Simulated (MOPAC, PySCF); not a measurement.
CHF3, SMILES `FC(F)F`, neutral singlet in the gas phase. 

Cartesian coordinates (Å):
```xyz
5

F      1.1401    -0.6481    -0.1459
C     -0.0105     0.0068     0.0613
F     -1.0042    -0.6887    -0.5084
F      0.0679     1.2037    -0.5363
H     -0.1933     0.1262     1.1294
```
Charge 0, spin multiplicity 1.

All levels are single points at this geometry (B3LYP-D3(BJ)/def2-TZVP); Pople sets use spherical d functions. Orbital energies aren't observables, and empty levels follow the basis.

```tsv
level	HOMO (eV)	LUMO (eV)	gap (eV)	dipole (D)	vertical IE, Delta-SCF (eV)
B3LYP-D3(BJ)/def2-TZVP in PySCF	-11.16	1.51	12.67	1.60	14.38
PBE-D3(BJ)/def2-TZVP in PySCF	-9.46	1.12	10.58	1.47	13.68
BP86/6-31G* in PySCF	-8.98	2.62	11.60	1.30	–
HF/3-21G in PySCF	-15.94	7.60	23.54	2.06	–
HF/STO-3G in PySCF	-11.82	16.11	27.93	1.10	–
AM1 in MOPAC	-13.11	2.03	15.14	1.70	–
```
